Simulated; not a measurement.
System: rock-salt BaO. Method: r²SCANh (PAW).

Numerical settings: plane-wave cutoff 600 eV, 8×8×8 k mesh, scalar-relativistic PAW data made under PBE.

Computed at the level's own relaxed cell.

Hill averages of the elastic tensor: K = 77.3 GPa, G = 37.8 GPa. Volume 21.189 Å³/atom, mean atomic mass 76.663 u.

Work out the density, the sound velocities of a polycrystal and the elastic Debye temperature at this level.

ρ = 1.66054 × 76.663/21.189 = 6.008 g/cm³. v_l = √[(K + 4G/3)/ρ] = 4.610 km/s and v_t = √(G/ρ) = 2.508 km/s. The mean follows from 3/v_m³ = 1/v_l³ + 2/v_t³: v_m = 2.798 km/s. Θ_D = (ħ/k_B) v_m (6π²/V)^(1/3) = 76.38 K Å s/km × 2.798 × 1.4086 Å⁻¹ = 301 K, counting all atoms of the cell.
